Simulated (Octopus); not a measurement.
# A workflow on C3HN (cyanoacetylene), part 3 of 4

Octopus 16.4. Earlier steps stand in the parts before.

### 4 Energy and forces at PZ81 LDA (scalar, in the pseudopotentials, standard potentials, box margin 5 angstrom, extra states 0, grid spacing 0.17 angstrom, mix field default) (run 3)

Run with:

```
$ OMP_NUM_THREADS=1 octopus > gs.log
```

Standard output:

```text
Version                : 16.4
************************** Calculation Mode **************************
Input: [CalculationMode = gs]
Input: [SpinComponents = unpolarized]
******************************* Space ********************************
Octopus will run in 3 dimension(s).
Octopus will treat the system as periodic in 0 dimension(s).
Input: [AllElectronType = no]
Input: [PseudopotentialSet = standard]
Reading Coordinates from Coordinates block
****************************** Species *******************************
  Species 'C'
    type             : pseudopotential
    file format      : PSF
    valence charge   : 4.0
    atomic number    :   6
    form on file     : semilocal
    orbital origin   : calculated
    lmax             : 1
    llocal           : 0
    projectors per l : 1
    total projectors : 1
    application form : kleinman-bylander
    orbitals         : 16
    bound orbitals   :  4
  Species 'N'
    type             : pseudopotential
    file format      : PSF
    valence charge   : 5.0
    atomic number    :   7
    form on file     : semilocal
    orbital origin   : calculated
    lmax             : 1
    llocal           : 0
    projectors per l : 1
    total projectors : 1
    application form : kleinman-bylander
    orbitals         : 16
    bound orbitals   : 16
  Species 'H'
    type             : pseudopotential
    file format      : PSF
    valence charge   : 1.0
    atomic number    :   1
    form on file     : semilocal
    orbital origin   : calculated
    lmax             : 0
    llocal           : 0
    projectors per l : 1
    total projectors : 0
    application form : local
    orbitals         : 16
    bound orbitals   :  1
***************************** Symmetries *****************************
Symmetry elements :
Symmetry group    : C1
Input: [CurvMethod = curv_affine]
Input: [DerivativesStencil = stencil_star]
Input: [SmearingFunction = semiconducting]
Input: [SymmetrizeDensity = no]
******************************* States *******************************
Total electronic charge  =       18.000
Number of states         =        9
States block-size        =        4
************************** Parallelization ***************************
Info: Octopus will run in *serial*
******************************** Grid ********************************
Simulation Box:
  Type = minimum
  Radius  [A] =   5.000
Main mesh:
  Spacing [A] = ( 0.170, 0.170, 0.170)    volume/point [A^3] =      0.00491
  # inner mesh =     182783
  # total mesh =     244053
  Grid Cutoff [eV] =  1301.142306    Grid Cutoff [Ry] =    95.632204
Input: [StatesPack = yes]
Input: [StatesOrthogonalization = cholesky_serial]
Info: the XCFunctional has been selected to match the pseudopotentials
      used in the calculation.
**************************** Theory Level ****************************
Input: [TheoryLevel = kohn_sham]
Exchange-correlation:
  Exchange
    Slater exchange (LDA)
  Correlation
    Perdew & Zunger (Modified) (LDA)
****************************** Hartree *******************************
Input: [DressedOrbitals = no]
The chosen Poisson solver is 'interpolating scaling functions'
Input: [FilterPotentials = filter_TS]
Info: Pseudopotential for C
  Radii for localized parts:
    local part     =  1.1 A
    non-local part =  1.0 A
    orbitals       =  4.8 A
Info: Pseudopotential for N
  Radii for localized parts:
    local part     =  1.1 A
    non-local part =  1.0 A
    orbitals       = 28.2 A
** Warning:
**   The radius of the atomic orbitals given by your pseudopotential seems
**   unusually large; check that your pseudopotential is correct.
Info: Pseudopotential for H
  Radii for localized parts:
    local part     =  1.1 A
    non-local part =  0.0 A
    orbitals       =  4.6 A
Input: [RelativisticCorrection = non_relativistic]
Input: [DFTULevel = dft_u_none]
Input: [MagneticConstrain = 0]
****************** Approximate memory requirements *******************
Mesh
  global  :       1.9 MiB
  local   :       7.4 MiB
  total   :       9.3 MiB
States
  real    :      16.8 MiB (par_kpoints + par_states + par_domains)
  complex :      33.5 MiB (par_kpoints + par_states + par_domains)
Info: Generating external potential
      done.
Input: [InteractionTiming = timing_exact]
Info: Octopus initialization completed.
Info: Starting calculation mode.
Info: Allocating ground state wave-functions
      Block       1 contains       4 states:       1 -       4
      Block       2 contains       4 states:       5 -       8
      Block       3 contains       1 states:       9 -       9
Info: Ground-state allocation done.
Info: Could not find 'restart/gs' directory for restart.
Info: No restart information will be read.
** Warning:
**   Unable to read wavefunctions.
**   Starting from scratch!
**************************** Eigensolver *****************************
Input: [Eigensolver = cg]
Input: [Preconditioner = pre_filter]
Input: [PreconditionerFilterFactor = 0.5000]
Input: [SubspaceDiagonalization = standard]
Input: [MixField = potential] (what to mix during SCF cycles)
Input: [MixingScheme = broyden]
Info: Mixing uses    4 steps and restarts after   20 steps.
Input: [LCAOStart = lcao_states]
Input: [LCAOScaleFactor = 1.000]
Input: [LCAOMaximumOrbitalRadius = 10.58 A]
** Warning:
**   Info: 12 of 29 orbitals cannot be used for the LCAO calculation,
**         their radii exceeds LCAOMaximumOrbitalRadius (  10.6 A).
Info: Double-precision storage for     8 extra orbitals will be allocated.
Info: Unnormalized total charge =     17.799278
Info: Renormalized total charge =     18.000000
Info: Setting up Hamiltonian.
Info: Performing initial LCAO calculation with     17 orbitals.
Info: Getting Hamiltonian matrix elements.
Eigenvalues [eV]
 #st  Spin   Eigenvalue      Occupation
   1   --   -27.750295       2.000000
   2   --   -23.058172       2.000000
   3   --   -19.573427       2.000000
   4   --   -15.250729       2.000000
   5   --   -13.758563       2.000000
   6   --   -13.039984       2.000000
   7   --   -13.039351       2.000000
   8   --   -10.623069       2.000000
   9   --   -10.622731       2.000000
Info: Ground-state restart information will be written to 'restart/gs'.
Info: SCF using real wavefunctions.
Info: Starting SCF iteration.
*********************** SCF CYCLE ITER #    1 ************************
 etot  = -8.49198752E+02 abs_ev   =  1.46E+01 rel_ev   =  4.75E-02
 ediff =        3.12E+01 abs_dens =  3.60E+00 rel_dens =  2.00E-01
Converged eigenvectors: 0
#  State  Eigenvalue [eV]  Occupation    Error
      1      -28.829751    2.000000   ( 8.6E-02)
      2      -24.217472    2.000000   ( 1.0E-01)
      3      -20.399876    2.000000   ( 9.0E-02)
      4      -16.353106    2.000000   ( 1.3E-01)
      5      -14.218646    2.000000   ( 5.3E-02)
      6      -13.809427    2.000000   ( 7.8E-02)
      7      -13.808586    2.000000   ( 7.6E-02)
      8      -11.202917    2.000000   ( 6.4E-02)
      9      -11.191928    2.000000   ( 7.7E-02)
                                                                     ^
*********************** SCF CYCLE ITER #    2 ************************
 etot  = -8.14937519E+02 abs_ev   =  2.97E+01 rel_ev   =  1.06E-01
 ediff =        1.26E+00 abs_dens =  1.46E+00 rel_dens =  8.10E-02
Converged eigenvectors: 0
#  State  Eigenvalue [eV]  Occupation    Error
      1      -25.681845    2.000000   ( 2.1E-02)
      2      -22.959632    2.000000   ( 1.8E-02)
      3      -19.579886    2.000000   ( 1.7E-02)
      4      -16.147774    2.000000   ( 1.5E-02)
      5      -12.149142    2.000000   ( 5.6E-02)
      6      -12.148882    2.000000   ( 5.2E-02)
      7      -10.767789    2.000000   ( 2.1E-02)
      8       -9.886159    2.000000   ( 2.6E-02)
      9       -9.885459    2.000000   ( 2.4E-02)
                                                                     ^
[eigenvalue tables of the cycles between left out]
*********************** SCF CYCLE ITER #    3 ************************
 etot  = -7.81502858E+02 abs_ev   =  1.81E+01 rel_ev   =  6.96E-02
 ediff =        1.23E+00 abs_dens =  5.62E-01 rel_dens =  3.12E-02
*********************** SCF CYCLE ITER #    4 ************************
 etot  = -7.52335703E+02 abs_ev   =  1.68E+01 rel_ev   =  6.89E-02
 ediff =        1.07E+00 abs_dens =  4.19E-01 rel_dens =  2.33E-02
*********************** SCF CYCLE ITER #    5 ************************
 etot  = -7.45305048E+02 abs_ev   =  3.25E+00 rel_ev   =  1.35E-02
 ediff =        2.58E-01 abs_dens =  1.08E-01 rel_dens =  6.00E-03
*********************** SCF CYCLE ITER #    6 ************************
 etot  = -7.49174284E+02 abs_ev   =  2.47E+00 rel_ev   =  1.02E-02
 ediff =        1.42E-01 abs_dens =  1.21E-01 rel_dens =  6.73E-03
*********************** SCF CYCLE ITER #    7 ************************
 etot  = -7.48789806E+02 abs_ev   =  3.23E-01 rel_ev   =  1.33E-03
 ediff =        1.41E-02 abs_dens =  3.53E-02 rel_dens =  1.96E-03
*********************** SCF CYCLE ITER #    8 ************************
 etot  = -7.49063812E+02 abs_ev   =  4.29E-02 rel_ev   =  1.77E-04
 ediff =        1.01E-02 abs_dens =  3.31E-02 rel_dens =  1.84E-03
*********************** SCF CYCLE ITER #    9 ************************
 etot  = -7.49264059E+02 abs_ev   =  3.81E-02 rel_ev   =  1.57E-04
 ediff =        7.36E-03 abs_dens =  9.24E-03 rel_dens =  5.13E-04
*********************** SCF CYCLE ITER #   10 ************************
 etot  = -7.48873125E+02 abs_ev   =  1.86E-01 rel_ev   =  7.68E-04
 ediff =        1.44E-02 abs_dens =  1.75E-02 rel_dens =  9.73E-04
*********************** SCF CYCLE ITER #   11 ************************
 etot  = -7.48956001E+02 abs_ev   =  2.85E-02 rel_ev   =  1.17E-04
 ediff =        3.05E-03 abs_dens =  8.94E-03 rel_dens =  4.97E-04
*********************** SCF CYCLE ITER #   12 ************************
 etot  = -7.49048442E+02 abs_ev   =  2.45E-02 rel_ev   =  1.01E-04
 ediff =        3.40E-03 abs_dens =  6.71E-03 rel_dens =  3.73E-04
*********************** SCF CYCLE ITER #   13 ************************
 etot  = -7.48982248E+02 abs_ev   =  2.46E-02 rel_ev   =  1.01E-04
 ediff =        2.43E-03 abs_dens =  2.75E-03 rel_dens =  1.53E-04
*********************** SCF CYCLE ITER #   14 ************************
 etot  = -7.48968395E+02 abs_ev   =  3.12E-04 rel_ev   =  1.29E-06
 ediff =        5.09E-04 abs_dens =  2.10E-03 rel_dens =  1.17E-04
*********************** SCF CYCLE ITER #   15 ************************
 etot  = -7.48985939E+02 abs_ev   =  7.25E-03 rel_ev   =  2.99E-05
 ediff =        6.45E-04 abs_dens =  1.02E-03 rel_dens =  5.68E-05
*********************** SCF CYCLE ITER #   16 ************************
 etot  = -7.48995518E+02 abs_ev   =  2.88E-03 rel_ev   =  1.19E-05
 ediff =        3.52E-04 abs_dens =  4.36E-04 rel_dens =  2.42E-05
*********************** SCF CYCLE ITER #   17 ************************
 etot  = -7.48991797E+02 abs_ev   =  1.19E-03 rel_ev   =  4.91E-06
 ediff =        1.37E-04 abs_dens =  2.18E-04 rel_dens =  1.21E-05
*********************** SCF CYCLE ITER #   18 ************************
 etot  = -7.48990983E+02 abs_ev   =  2.45E-05 rel_ev   =  1.01E-07
 ediff =        2.99E-05 abs_dens =  1.18E-04 rel_dens =  6.54E-06
*********************** SCF CYCLE ITER #   19 ************************
 etot  = -7.48991495E+02 abs_ev   =  1.67E-04 rel_ev   =  6.88E-07
 ediff =        1.88E-05 abs_dens =  5.10E-05 rel_dens =  2.83E-06
*********************** SCF CYCLE ITER #   20 ************************
 etot  = -7.48991573E+02 abs_ev   =  5.24E-06 rel_ev   =  2.16E-08
 ediff =        2.85E-06 abs_dens =  7.58E-06 rel_dens =  4.21E-07
Converged eigenvectors: 0
#  State  Eigenvalue [eV]  Occupation    Error
      1      -23.349770    2.000000   ( 1.2E-07)
      2      -20.285458    2.000000   ( 1.7E-07)
      3      -17.192896    2.000000   ( 1.4E-07)
      4      -14.024188    2.000000   ( 3.1E-07)
      5      -10.392876    2.000000   ( 1.8E-07)
      6      -10.392428    2.000000   ( 1.8E-07)
      7       -9.295140    2.000000   ( 2.4E-07)
      8       -8.121502    2.000000   ( 1.9E-07)
      9       -8.120914    2.000000   ( 1.9E-07)
                                                                     ^
Info: restarting mixing.
*********************** SCF CYCLE ITER #   21 ************************
 etot  = -7.48991363E+02 abs_ev   =  8.52E-05 rel_ev   =  3.51E-07
 ediff =        7.69E-06 abs_dens =  6.24E-06 rel_dens =  3.47E-07
Converged eigenvectors: 1
#  State  Eigenvalue [eV]  Occupation    Error
      1      -23.349758    2.000000   ( 8.4E-08)
      2      -20.285457    2.000000   ( 1.7E-07)
      3      -17.192893    2.000000   ( 1.2E-07)
      4      -14.024193    2.000000   ( 2.6E-07)
      5      -10.392869    2.000000   ( 1.9E-07)
      6      -10.392421    2.000000   ( 1.9E-07)
      7       -9.295129    2.000000   ( 1.8E-07)
      8       -8.121500    2.000000   ( 1.0E-07)
      9       -8.120911    2.000000   ( 9.9E-08)
                                                                     ^
Info: SCF converged in   21 iterations
** Warning:
**   Some of the states are not fully converged!
Info: Number of matrix-vector products:       3159
Octopus emitted 4 warnings.
```

Run time: 25 s. Hardware: 1 thread of Intel Xeon 6975P-C (Granite Rapids), shared host; peak memory 0.16 GiB.

Runs 4 to 9 aren't shown in full; the table further down has their settings and results.

(Continued in part 4 of 4.)
